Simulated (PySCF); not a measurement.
Lewis adducts of In(F)3. All species are isolated molecules in the gas phase. One relaxed conformer stands for each flexible species; it need not be the lowest. Strings in code marks are SMILES.

Level of theory: PBE-D3(BJ)/def2-TZVP // PBE0-D4/def2-SVP run with PySCF. All candidates: neutral, multiplicity 1. Excitations are Tamm–Dancoff values on a coarser integration grid. The basis has no diffuse functions, so Rydberg states are missing or too high.

```yaml
T1 excitation (TDA): 4.26 eV
HOMO: -7.78 eV
S1 excitation (TDA): 4.45 eV
```

**Question.** Identify which member has these values.
(A) [In(F)3(pyridine)]
(B) [In(F)3(NH3)]
(C) [In(F)3(CH3OH)]
(D) `CN(C)C`

**Answer.** A, [In(F)3(pyridine)]. The others give [In(F)3(NH3)]: 5.08 eV, -8.06 eV, 5.47 eV; [In(F)3(CH3OH)]: 4.85 eV, -8.28 eV, 5.16 eV; `CN(C)C`: 5.00 eV, -4.74 eV, 5.18 eV
